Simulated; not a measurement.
# H₂O− (doublet): inputs that go wrong at angle H2–O1–H3 = 156.2°

2 inputs are run for H₂O− (doublet) as typed; the log has to tell whether the result can be used and what must change.

The runs use an electronic-structure code, Gaussian basis; the settings change from run to run.

10 further runs of the same task are left out: 1 for a mislabelled method, 8 that didn't finish, 1 set aside as unsound or not needed.

### 1 What is computed

The geometry derives from a PBE0/def2-TZVPD stationary point (not a proven minimum). One angle is set to the value named; bond lengths are kept.

3 atoms, charge -1, spin multiplicity 2.

Atoms are counted from 1 here; the program's logs count them from 0.

Bond lengths: O1–H2 0.977 Å, O1–H3 0.977 Å. Angles: H2–O1–H3 156.2°.

### 2 Try 1

File in.yaml:

```yaml
crystal:
  periodic: [false, false, false]
  atoms:
    - {symbol: O, position_ang: [0.000000, -0.022550, 0.000000]}
    - {symbol: H, position_ang: [0.000000, 0.178970, 0.956278]}
    - {symbol: H, position_ang: [0.000000, 0.178970, -0.956278]}
basis:
  gaussian: {orbitals: def2-TZVP}
total_charge: -1
magnetization: {spin_polarized: false, initial_magnetization: 1}
correlation: {method: fic_mrcisd_q, electrons: outside_noble_gas, active_space: {window: {electrons: 3, orbitals: 3}, places: [1, 2]}}
```

Run with:

```bash
$ dft run in.yaml --threads 1 --pin off --events-out ev --progress --plain --max-ram 2393MiB
```

Log:

```text
Error: invalid value for `correlation.active_space`: name one of window, places and ras
```

Run time: 0.03 s. Hardware: 1 thread of Intel Xeon 6975P-C, shared host.

Diagnosis: The run was refused. The active space is defined twice. To mend it, keep one definition.

### 3 Try 2

File in.yaml:

```yaml
crystal:
  periodic: [false, false, false]
  atoms:
    - {symbol: O, position_ang: [0.000000, -0.022550, 0.000000]}
    - {symbol: H, position_ang: [0.000000, 0.178970, 0.956278]}
    - {symbol: H, position_ang: [0.000000, 0.178970, -0.956278]}
basis:
  gaussian: {orbitals: def2-mTZVP, point_charges: [{charge: 0.50, position_ang: [3.958, 0.591, 0.898]}]}
total_charge: -1
magnetization: {spin_polarized: false, initial_magnetization: 1}
correlation: {method: mp4, electrons: all}
output: {forces: true}
```

The command is unchanged.

Log:

```text
Error: YAML parse error: error: line 11 column 23: unknown variant `mp4`, expected one of mp2, rpa, ccsd, ccsd_t, bccd, bccd_t, ccsdt, ccsdt_q, ccsdt_q_b, ccsdtq, fci, sc_nevpt2, fic_nevpt4_sd, fic_mrcisd_q, fic_mrcisd_q_relaxed
  --> <input>:11:23
   |
 9 | total_charge: -1
10 | magnetization: {spin_polarized: false, initial_magnetization: 1}
11 | correlation: {method: mp4, electrons: all}
   |                       ^ unknown variant `mp4`, expected one of mp2, rpa, ccsd, ccsd_t, bccd, bccd_t, ccsdt, ccsdt_q, ccsdt_q_b, ccsdtq, fci, sc_nevpt2, fic_nevpt4_sd, fic_mrcisd_q, fic_mrcisd_q_relaxed
12 | output: {forces: true}
   |
```

It took 0.03 s on 1 thread of Intel Xeon 6975P-C, shared host.

**Diagnosis.** The run was refused. The method's name isn't one that the program knows. To mend it, name one from the list in the message.

### 4 Summary

```tsv
try	level	ended	cause	time
1	MRCISD+Q(3,3)/def2-TZVP	refused	the active space is defined twice	0.03 s
2	'mp4'/def2-mTZVP	refused	the method's name isn't one that the program knows	0.03 s
```

2 refused.
